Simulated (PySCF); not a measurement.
**One shape, several levels: BOF (fluoro(oxo)borane)**

Wanted: a comparison of 3 runs (M06-2X/STO-3G, PBE/STO-3G, UMP2/STO-3G) of BOF (fluoro(oxo)borane). Input form: a Python script.

Program for the calculation: PySCF 2.14.0.

3 further runs of the same task are left out: 3 set aside as unsound or not needed.

### 1 The structure to begin with

BOF: 3 atoms, total charge 0, spin state singlet. SMILES: `O=BF`. One bond was lengthened or shortened from a relaxed shape.

Bond lengths: O1–B2 1.447 Å, B2–F3 1.282 Å. Angles: O1–B2–F3 180.0°.

### 2 The energy at M06-2X/STO-3G (run 1)

Input file input.py:

```python
from pyscf import gto, dft

mol = gto.Mole()
mol.atom = 'O 1.175656 -0.675797 0.573898; B 0.020300 -0.011600 0.009900; F -1.003400 0.576800 -0.489800'
mol.verbose = 3
mol.charge = 0
mol.basis = 'sto-3g'
mol.max_memory = 1860
mol.build()

ks = dft.RKS(mol, xc='m06-2x')
ks.conv_tol = 1e-10
ks.grids.level = 5
ks.kernel()
if not ks.converged:
    ks = ks.newton().run(ks.mo_coeff, ks.mo_occ)

e_final = ks.e_tot
print('E = %.10f Eh' % e_final)
```

The run is started by

```
$ OMP_NUM_THREADS=1 python input.py
```

The log of the run:

```text
converged SCF energy = -197.135482932566
E = -197.1354829326 Eh
```

Wall time 2.6 s (1 thread of Arm Neoverse V1, shared host); peak memory 0.18 GiB.

### 3 The energy at PBE/STO-3G (run 2)

Input file job.py:

```python
from pyscf import gto, dft

mol = gto.M(
    atom='''
O      1.175656    -0.675797     0.573898
B      0.020300    -0.011600     0.009900
F     -1.003400     0.576800    -0.489800
''',
    basis='sto-3g',
    max_memory=1860,
    verbose=3,
)

mf = dft.RKS(mol)
mf.xc = 'pbe'
mf.grids.level = 5
mf.conv_tol = 1e-10
mf.kernel()
if not mf.converged:
    mf = mf.newton().run(mf.mo_coeff, mf.mo_occ)

e_tot = mf.e_tot
print('Final energy', e_tot)
```

The run is started by

```
$ OMP_NUM_THREADS=1 python job.py
```

The log of the run:

```text
converged SCF energy = -196.948514014868
Final energy -196.94851401486812
```

It took 2.1 s on 1 thread of Arm Neoverse V1, shared host; peak memory 0.18 GiB.

### 4 The energy at UMP2/STO-3G (run 3)

Input file input.xyz:

```xyz
3

O      1.175656    -0.675797     0.573898
B      0.020300    -0.011600     0.009900
F     -1.003400     0.576800    -0.489800
```

Input file calc.py:

```python
from pyscf import gto, scf, mp

molecule = gto.M(
    atom='input.xyz',
    spin=0,
    basis='sto-3g',
    charge=0,
    verbose=3,
    max_memory=1860,
)

mf = scf.UHF(molecule)
mf.conv_tol = 1e-10
mf.kernel()
if not mf.converged:
    mf = mf.newton().run(mf.mo_coeff, mf.mo_occ)
for _ in range(3):
    mo, _, stable, _ = mf.stability(return_status=True)
    if stable:
        break
    mf.kernel(mf.make_rdm1(mo, mf.mo_occ))

pt = mp.MP2(mf, frozen=3).run()
e_tot = pt.e_tot
print('E = %.10f Eh' % e_tot)
```

The run is started by

```
$ OMP_NUM_THREADS=1 python calc.py
```

The log of the run:

```text
converged SCF energy = -196.241398655103  <S^2> = 2.4114044e-11  2S+1 = 1
<class 'pyscf.scf.uhf.UHF'> wavefunction is stable in the internal stability analysis
E(UMP2) = -196.409244541983  E_corr = -0.167845886879846
E(SCS-UMP2) = -196.403145515542  E_corr = -0.161746860438869
E = -196.4092445420 Eh
```

It took 0.85 s on 1 thread of Arm Neoverse V1, shared host; peak memory 0.12 GiB.

### 5 All runs side by side

| run | level | integration grid | frozen core orbitals | energy (Eh) | dipole moment (D) of the reference | HOMO energy (eV) | LUMO energy (eV) | wall time |
| --- | --- | --- | --- | --- | --- | --- | --- | --- |
| 1 | M06-2X/STO-3G | 5 | – | -197.135483 | 2.02 | -6.26 | 5.22 | 2.6 s |
| 2 | PBE/STO-3G | 5 | – | -196.948514 | 1.91 | -3.19 | 3.08 | 2.1 s |
| 3 | UMP2/STO-3G | – | 3 | -196.409245 | 2.30 | -8.49 | 8.54 | 0.85 s |

### 6 What came out

```
                                          quantity          value
                               run 3: total energy  -196.40924 Eh
       run 3: dipole moment (Hartree–Fock density)         2.30 D
        run 3: HOMO energy (Hartree–Fock orbitals)       -8.49 eV
        run 3: LUMO energy (Hartree–Fock orbitals)        8.54 eV
      run 3: HOMO–LUMO gap (Hartree–Fock orbitals)       17.02 eV
run 3: correlation energy (3 core orbitals frozen)     -167.8 mEh
```

In words: Totals of different functionals can't be ranked against each other. In runs 1, 2, 3 the basis is minimal, so the values are rough. All runs together took 5.5 s, the longest 2.6 s.
